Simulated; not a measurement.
The input, for the program:

```yaml
crystal:
  periodic: [false, false, false]
  atoms:
    - {symbol: Si, position_ang: [-1.685594, 0.005034, 0.010857]}
    - {symbol: Ge, position_ang: [0.692873, -0.003108, -0.001795]}
    - {symbol: H, position_ang: [-2.155256, 1.442340, -0.040794]}
    - {symbol: H, position_ang: [-2.250228, -0.715815, 1.195175]}
    - {symbol: H, position_ang: [-2.294146, -0.696534, -1.274027]}
    - {symbol: H, position_ang: [1.206157, -1.440960, -0.031101]}
    - {symbol: H, position_ang: [1.245446, 0.779907, 1.225686]}
    - {symbol: H, position_ang: [1.282058, 0.714797, -1.248118]}
basis:
  gaussian: {orbitals: 6-31G}
magnetization: {spin_polarized: false}
correlation: {method: ccsd, electrons: valence}
scf: {lower_state_search: full}
```

```sh
$ dft run in.yaml --threads 1 --pin off --events-out ev --progress --plain --max-ram 2393MiB
```

(1) Roughly how long does this take on 1 thread of Arm Neoverse V2, shared host, and how much host memory?

```
582 factors; integrals over basis functions are off by at most 4.3e-4 eV
mean field evaluation 1: about -64418.4113 eV, gradient 1.0e1 eV
mean field evaluation 2: about -64418.4564 eV, gradient 1.1e1 eV
mean field evaluation 4: about -64419.0354 eV, gradient 1.6e0 eV
mean field evaluation 8: about -64419.0386 eV, gradient 8.3e-5 eV
mean field evaluation 16: about -64419.0381 eV, gradient 3.8e-1 eV
mean field -64419.03857598 eV, -2367.3560028746 hartree, gradient 1.2e-6 eV, S^2 0.000000; 0 other end points of the search recorded, 0 dependent functions left out
14 core orbitals not correlated: weight in the atoms' cores, before any rotation towards them, 1.000 or more for the frozen orbitals, at most 0.000 for the correlated occupied ones
reference -64419.03857598 eV, -2367.3560028746 hartree; 12, 12 occupied and 28, 28 virtual orbitals, 582 factors
second order -7.42682748 eV of doubles, -0.00000000 eV of singles
cycle   1  -7.70695596 eV  change   -2.8e-1 eV  update   7.6e-2
cycle   2  -8.14268317 eV  change   -4.4e-1 eV  update   2.9e-2
cycle   3  -8.14819262 eV  change   -5.5e-3 eV  update   7.8e-3
cycle   4  -8.14606543 eV  change    2.1e-3 eV  update   2.1e-3
cycle   5  -8.14803203 eV  change   -2.0e-3 eV  update   5.8e-4
cycle   6  -8.14780288 eV  change    2.3e-4 eV  update   1.9e-4
cycle   7  -8.14775873 eV  change    4.4e-5 eV  update   4.1e-5
cycle   8  -8.14780761 eV  change   -4.9e-5 eV  update   1.2e-5
cycle   9  -8.14781069 eV  change   -3.1e-6 eV  update   2.9e-6
Total energy: -64427.18638667 eV, -2367.6554293947 hartree
```

## Answers

(1) 1 s wall and 0.1 GiB.
